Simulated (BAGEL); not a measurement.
# PBE0/cc-pVDZ (density fitting with qzvpp-jkfit) run of C2H6P2 (SMILES PP1CC1)

What is the energy change on altering one bond length of C2H6P2 at PBE0/cc-pVDZ (density fitting with qzvpp-jkfit)? 

Program for the calculation: BAGEL 1.2.2.

2 further runs of the same task are left out: 2 set aside as unsound or not needed.

### Step 1. Starting point

The species is C2H6P2 (10 atoms), meant as a singlet with charge 0. SMILES: `PP1CC1`. The shape is that of a GFN2-xTB optimisation. This is one conformer, not always the lowest.

Bond lengths: P1–P2 2.171 Å, P2–C3 1.849 Å, P2–C4 1.849 Å, C3–C4 1.495 Å, P1–H5 1.394 Å, P1–H6 1.394 Å, C3–H7 1.082 Å, C3–H8 1.082 Å, C4–H9 1.082 Å, C4–H10 1.082 Å. Some angles: P1–P2–C3 97.9°, P1–P2–C4 97.8°, C3–P2–C4 47.7°, P2–C3–C4 66.2°, P2–C4–C3 66.2°, P2–P1–H5 93.6°, P2–P1–H6 93.9°, P2–C3–H7 117.7°, P2–C3–H8 115.8°, C4–C3–H7 118.1°.

### Step 2. A single-point energy at PBE0/cc-pVDZ (density fitting with qzvpp-jkfit)

input.json reads:

```json
{ "bagel": [

{
  "title": "molecule",
  "basis": "cc-pvdz.json",
  "df_basis": "qzvpp-jkfit",
  "angstrom": true,
  "geometry": [
    { "atom": "P", "xyz": [      -1.696670,       0.752910,      -0.478060 ] },
    { "atom": "P", "xyz": [       0.459320,       0.639280,      -0.703610 ] },
    { "atom": "C", "xyz": [       0.688340,      -1.090920,      -0.093500 ] },
    { "atom": "C", "xyz": [       0.850390,      -0.049760,       0.966980 ] },
    { "atom": "H", "xyz": [      -1.927680,       0.767510,      -1.852560 ] },
    { "atom": "H", "xyz": [      -1.712650,       2.145140,      -0.413180 ] },
    { "atom": "H", "xyz": [      -0.184770,      -1.729370,      -0.052920 ] },
    { "atom": "H", "xyz": [       1.582360,      -1.595710,      -0.435020 ] },
    { "atom": "H", "xyz": [       1.852480,       0.138010,       1.329210 ] },
    { "atom": "H", "xyz": [       0.088870,       0.022910,       1.732670 ] }
  ]
},

{
  "title": "ks",
  "xc_func": "pbe0"
},

{
  "title": "print",
  "file": "orbitals.molden",
  "orbitals": true
}

]}
```

The basis set cc-pVDZ is read from a file made from the Basis Set Exchange's data (not shown).

On the command line:

```
$ BAGEL_NUM_THREADS=1 BAGEL input.json > input.out
```

Log:

```text
* using 1 threads per process

  ===============================================================
  ===============================================================

  *** Geometry ***

  { "atom" : "P", "xyz" : [     -3.206242,      1.422794,     -0.903402 ] },
  { "atom" : "P", "xyz" : [      0.867989,      1.208064,     -1.329630 ] },
  { "atom" : "C", "xyz" : [      1.300774,     -2.061540,     -0.176689 ] },
  { "atom" : "C", "xyz" : [      1.607004,     -0.094033,      1.827327 ] },
  { "atom" : "H", "xyz" : [     -3.642787,      1.450384,     -3.500831 ] },
  { "atom" : "H", "xyz" : [     -3.236439,      4.053727,     -0.780797 ] },
  { "atom" : "H", "xyz" : [     -0.349165,     -3.268036,     -0.100004 ] },
  { "atom" : "H", "xyz" : [      2.990227,     -3.015455,     -0.822069 ] },
  { "atom" : "H", "xyz" : [      3.500680,      0.260801,      2.511843 ] },
  { "atom" : "H", "xyz" : [      0.167940,      0.043294,      3.274272 ] },

  Number of auxiliary basis functions:      514

  Since a DF basis is specified, we compute 2- and 3-index integrals:
    o Being stored without compression. Storage requirement is 0.036 GB

  Number of basis functions:       94
  Number of electrons      :       48

    * METHOD: MOLECULE                             0.27

  *** Kohn-Sham DFT ***

    * Removing 19656 points whose weight is below 1.00e-10
    * Grid points: 129404

  === Nuclear Repulsion ===
   213.1350411035

       - DIIS with orbital gradients will be used.

  === KS iteration (pbe0 / cc-pvdz.json) ===
      0       -737.93934713          0.10073685           0.50
      1       -730.78392931          0.12305806           0.47
      2       -719.55164074          0.12094160           0.47
      3       -737.05477795          0.13815962           0.48
      4       -752.46916799          0.10980883           0.47
      5       -755.63916186          0.08539588           0.48
      6       -761.34774449          0.03140864           0.48
      7       -761.96712500          0.01719757           0.48
      8       -762.12949655          0.00504498           0.49
      9       -762.14497042          0.00180127           0.47
     10       -762.14749766          0.00040868           0.48
     11       -762.14760412          0.00008990           0.48
     12       -762.14760719          0.00007225           0.47
     13       -762.14761048          0.00000535           0.46
     14       -762.14761050          0.00000160           0.45
     15       -762.14761050          0.00000060           0.47
     16       -762.14761050          0.00000026           0.49
     17       -762.14761050          0.00000011           0.48
     18       -762.14761050          0.00000005           0.48
     19       -762.14761050          0.00000001           0.47
    * SCF iteration converged.

    * Permanent dipole moment:
           (   -0.093143,     0.156985,    -0.145274) a.u.

    * METHOD: KS                                  10.30

    * METHOD: PRINT                                0.02

  ===============================================================
```

Run time: 11 s. Hardware: 1 thread of Arm Neoverse V2, shared host; peak memory 0.56 GiB.

### Step 3. The distorted shape, same level

input.json reads:

```json
{ "bagel" : [

{
  "title" : "molecule",
  "basis" : "cc-pvdz.json",
  "df_basis" : "qzvpp-jkfit",
  "angstrom" : true,
  "geometry" : [
    { "atom" : "P", "xyz" : [      -1.694273,       0.544083,      -0.487792 ] },
    { "atom" : "P", "xyz" : [       0.461717,       0.430453,      -0.713342 ] },
    { "atom" : "C", "xyz" : [       0.690737,      -1.299747,      -0.103232 ] },
    { "atom" : "C", "xyz" : [       0.852787,      -0.258587,       0.957248 ] },
    { "atom" : "H", "xyz" : [      -1.925283,       0.558683,      -1.862292 ] },
    { "atom" : "H", "xyz" : [      -1.712650,       2.145140,      -0.413180 ] },
    { "atom" : "H", "xyz" : [      -0.182373,      -1.938197,      -0.062652 ] },
    { "atom" : "H", "xyz" : [       1.584757,      -1.804537,      -0.444752 ] },
    { "atom" : "H", "xyz" : [       1.854877,      -0.070817,       1.319478 ] },
    { "atom" : "H", "xyz" : [       0.091267,      -0.185917,       1.722938 ] }
  ]
},

{ "title" : "ks", "xc_func" : "pbe0" },

{ "title" : "print", "file" : "orbitals.molden", "orbitals" : true }

]}
```

The basis set cc-pVDZ is read from a file made from the Basis Set Exchange's data (not shown).

On the command line:

```
$ BAGEL_NUM_THREADS=1 BAGEL input.json > input.out
```

Log:

```text
* using 1 threads per process

  ===============================================================
  ===============================================================

  *** Geometry ***

  { "atom" : "P", "xyz" : [     -3.201712,      1.028168,     -0.921793 ] },
  { "atom" : "P", "xyz" : [      0.872519,      0.813438,     -1.348021 ] },
  { "atom" : "C", "xyz" : [      1.305304,     -2.456166,     -0.195080 ] },
  { "atom" : "C", "xyz" : [      1.611534,     -0.488659,      1.808937 ] },
  { "atom" : "H", "xyz" : [     -3.638258,      1.055758,     -3.519222 ] },
  { "atom" : "H", "xyz" : [     -3.236439,      4.053727,     -0.780797 ] },
  { "atom" : "H", "xyz" : [     -0.344635,     -3.662662,     -0.118395 ] },
  { "atom" : "H", "xyz" : [      2.994757,     -3.410081,     -0.840459 ] },
  { "atom" : "H", "xyz" : [      3.505210,     -0.133825,      2.493452 ] },
  { "atom" : "H", "xyz" : [      0.172470,     -0.351332,      3.255881 ] },

  Number of auxiliary basis functions:      514

  Since a DF basis is specified, we compute 2- and 3-index integrals:
    o Being stored without compression. Storage requirement is 0.036 GB

  Number of basis functions:       94
  Number of electrons      :       48

    * METHOD: MOLECULE                             0.28

  *** Kohn-Sham DFT ***

    * Removing 19472 points whose weight is below 1.00e-10
    * Grid points: 129588

  === Nuclear Repulsion ===
   212.1599896677

       - DIIS with orbital gradients will be used.

  === KS iteration (pbe0 / cc-pvdz.json) ===
      0       -738.09293547          0.10045506           0.50
      1       -736.94413360          0.12257414           0.48
      2       -724.29597974          0.12093347           0.47
      3       -737.53842697          0.14241896           0.47
      4       -758.12954088          0.06916671           0.48
      5       -761.99044455          0.01538926           0.47
      6       -762.11305393          0.00567872           0.48
      7       -762.12595834          0.00401158           0.49
      8       -762.13931873          0.00104008           0.49
      9       -762.13993899          0.00059926           0.48
     10       -762.14015370          0.00004086           0.48
     11       -762.14015468          0.00002815           0.48
     12       -762.14015515          0.00000479           0.48
     13       -762.14015517          0.00000234           0.48
     14       -762.14015517          0.00000084           0.47
     15       -762.14015517          0.00000028           0.49
     16       -762.14015517          0.00000007           0.48
     17       -762.14015517          0.00000002           0.47
     18       -762.14015517          0.00000001           0.48
     19       -762.14015517          0.00000000           0.48
    * SCF iteration converged.

    * Permanent dipole moment:
           (   -0.118758,     0.247093,    -0.134132) a.u.

    * METHOD: KS                                  10.38

    * METHOD: PRINT                                0.01

  ===============================================================
```

It took 11 s on 1 thread of Arm Neoverse V2, shared host; peak memory 0.56 GiB.

### Step 4. What came out

At PBE0/cc-pVDZ (density fitting with qzvpp-jkfit):

| quantity | value |
| --- | --- |
| first shape: total energy | -762.14761 Eh |
| first shape: dipole moment | 0.59 D |
| first shape: HOMO energy | -6.63 eV |
| first shape: LUMO energy | 0.38 eV |
| first shape: HOMO–LUMO gap | 7.01 eV |
| distorted shape: total energy | -762.14016 Eh |
| distorted shape: dipole moment | 0.78 D |
| distorted shape: HOMO energy | -6.66 eV |
| distorted shape: LUMO energy | 0.14 eV |
| distorted shape: HOMO–LUMO gap | 6.80 eV |
| energy change with the P1–H6 bond stretched from 1.394 to 1.603 Å | 0.203 eV |

**Reading.** With the P1–H6 bond stretched from 1.394 to 1.603 Å the energy rises by 0.20 eV (19.6 kJ/mol). The first shape isn't relaxed at this level, so the change isn't measured from a minimum.
